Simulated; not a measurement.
A nudged elastic band was laid between two geometries of C2H7Al (10 atoms, charge 0, multiplicity 1).

Method: RKS PBE0-D4/def2-SVP.

```json
{
 "movable images": "9",
 "climbing image": "yes",
 "spring": "5.0 eV/Å²",
 "optimiser": "quadratic models (default)",
 "start path": "through a guess of the saddle point",
 "force threshold": "0.03 eV/Å",
 "iteration limit": "60",
 "end points": "relaxed"
}
```

Initial state:

```xyz
10
Properties=species:S:1:pos:R:3
Al 0.126 -0.087 0.462
H -0.217 -0.303 2.008
C 2.008 0.031 -0.068
H 2.554 -0.886 0.215
H 2.153 0.187 -1.148
H 2.516 0.856 0.462
C -1.358 0.038 -0.810
H -1.911 -0.917 -0.852
H -2.093 0.797 -0.492
H -1.041 0.282 -1.837
```

Final state:

```xyz
10
Properties=species:S:1:pos:R:3
Al -1.376 -1.010 0.917
H 1.616 0.193 1.359
C 2.042 0.244 0.346
H 2.069 -0.763 -0.091
H 1.431 0.905 -0.284
H 3.064 0.640 0.407
C -1.506 -0.181 -0.897
H -2.464 -0.429 -1.392
H -1.443 0.923 -0.854
H -0.697 -0.522 -1.570
```

Problem. Which bonds break or form, and what moves?

Solution. Bonds broken: Al1–H2, Al1–C3. Bonds formed: H2–C3. C2H7Al becomes CH3Al + CH4.

Problem. What energy profile does the band end with?

Solution. It converged. The highest image is number 5 of 0 to 10, 3.12 eV above the first end and 2.10 eV above the last; the last end lies 1.02 eV above the first. Neighbouring images differ by up to 2.4 eV, so the band resolves the path poorly. A vibrational analysis at the climbing image gives one clearly imaginary mode, 1294i cm⁻¹: a first-order saddle point. The orbitals stay closed-shell, which can raise the energy where a bond breaks towards radicals; this wasn't checked here.

| image | path coordinate (Å) | energy (eV) | Al1–H2 (Å) | Al1–C3 (Å) | H2–C3 (Å) |
| --- | --- | --- | --- | --- | --- |
| 0 | 0.00 | 0.00 | 1.60 | 1.96 | 3.06 |
| 1 | 0.96 | 0.00 | 1.60 | 1.96 | 3.07 |
| 2 | 1.92 | 0.00 | 1.60 | 1.96 | 3.09 |
| 3 | 2.89 | 0.01 | 1.60 | 1.96 | 3.08 |
| 4 | 3.85 | 0.70 | 1.56 | 1.93 | 2.59 |
| 5 | 4.81 | 3.12 | 1.59 | 2.24 | 1.70 |
| 6 | 5.33 | 1.82 | 1.82 | 2.50 | 1.22 |
| 7 | 5.85 | 1.11 | 2.27 | 3.01 | 1.11 |
| 8 | 6.38 | 1.02 | 2.74 | 3.45 | 1.10 |
| 9 | 6.90 | 1.02 | 3.08 | 3.67 | 1.10 |
| 10 | 7.42 | 1.02 | 3.25 | 3.69 | 1.10 |

Problem. What is the geometry of the highest image?

Solution. 
```xyz
10
Properties=species:S:1:pos:R:3
Al -0.353 -0.261 0.938
H 1.059 -0.101 1.645
C 1.671 0.193 0.086
H 1.770 -0.647 -0.626
H 1.468 1.136 -0.452
H 2.616 0.297 0.639
C -1.255 -0.174 -0.805
H -2.331 -0.394 -0.753
H -1.125 0.836 -1.230
H -0.783 -0.885 -1.503
```

The band took 27 iterations and of the order of 10 core-minutes.

Time of the run: 10 min on 1 thread of Arm Neoverse V1, on a shared host, peak memory 0.15 GiB.
